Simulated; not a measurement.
Input:
A basis named .json is the Basis Set Exchange file of that set.

Input:
```yaml
crystal:
  periodic: [false, false, false]
  atoms:
    - {symbol: F, position_ang: [-1.12968485, -0.21998396, 0.01408414]}
    - {symbol: C, position_ang: [-0.02344835, 0.49606341, 0.02044072]}
    - {symbol: F, position_ang: [1.14531708, -0.11072499, -0.02771129]}
basis:
  gaussian:
    orbitals: aug-cc-pVQZ
    fitting: {mean_field: def2-universal-jkfit, correlation: aug-cc-pVQZ-RIFIT.json}
magnetization: {spin_polarized: true, initial_magnetization: 2}
correlation: {method: mp2, electrons: outside_noble_gas}
```

Q: Predict the final energy.

A: -237.38430 Eh (RI-MP2/aug-cc-pVQZ). The basis has 240 functions.

This is an excited triplet: at this geometry the singlet lies 2.05 eV lower at RI-MP2/CBS(aug-cc-pVTZ,aug-cc-pVQZ)+[CCSD(T)-MP2]/aug-cc-pVTZ.
